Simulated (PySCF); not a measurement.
Gas-phase reaction: Al2F6 ⇌ 2 Al + 3 F2

Computed with PySCF and rigid-rotor harmonic-oscillator thermochemistry at 1 bar. 'Table' is the NASA 1993 thermochemical table (part measured, part estimated). After a fit of one offset per element over all species, the range-separated, M06-2X, PBE0/def2-QZVP and CCSD(T)/def2-TZVPP enthalpies, where run, lie to one side of the table for Al2F6 (+36 kJ/mol): a fault of the table's entry, another state or a shared error of the levels is possible; this was not checked at source. † marks an energy on the PBE0/def2-TZVP geometry and frequencies; other levels use their own. Open shells (unrestricted): Al (multiplicity 2); the rest are closed-shell singlets. Spin-orbit splitting is ignored; it lowers the true energy and changes the entropy of Al. The table's entry may be an old estimate for Al2F6 (not checked at source).

ωB97M-V/def2-TZVP† gives ΔH°(298 K) = 3246.1 kJ.

Q: What does PBE/def2-SVP give, and where does the table lie?

A: PBE/def2-SVP: 3069.1 kJ. Table: 3293.0 kJ.
